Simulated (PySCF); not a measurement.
Gas-phase reaction: CH2CHF + 4 F → CH2F2 + CHF3

Method: PySCF energies plus ideal-gas RRHO corrections (1 bar). † marks an energy on the PBE0/def2-TZVP geometry and frequencies; other levels use their own. CCSD(T) freezes the core. Open shells (unrestricted): F (multiplicity 2); the rest are closed-shell singlets. Spin-orbit splitting is ignored; it lowers the true energy and changes the entropy of F. CCSD(T) isn't extrapolated to the basis-set limit.

HF/def2-TZVP† gives ΔH°(298 K) = -829 kJ.

Q: What do CCSD(T)/def2-TZVPP†, PBE0/def2-SVP†, PBE/def2-SVP give?

A: CCSD(T)/def2-TZVPP†: -1289 kJ; PBE0/def2-SVP†: -1350 kJ; PBE/def2-SVP: -1453 kJ. For scale, ΔH°(298 K) is -829 kJ at this level, -1330 kJ at ωB97M-V/def2-TZVP†, and runs from -1703 to -829 kJ over the 20 levels computed.
